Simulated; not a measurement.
# Elastic constant C44 of zinc-blende CuCl at several levels of theory

No measured value is used here.

```csv
level (code),value (GPa),cell (Å³/atom)
LDA,___,17.65
PBE,16.0,19.94
PBEsol,15.9,18.51
```

**Question.** What belongs in the gaps?

**Answer.** 
- LDA, value (GPa): 18.2

Each level is taken at its own relaxed cell. The program's density-functional and Hartree–Fock values are scalar-relativistic unless marked +SOC, with PAW data made under PBE.
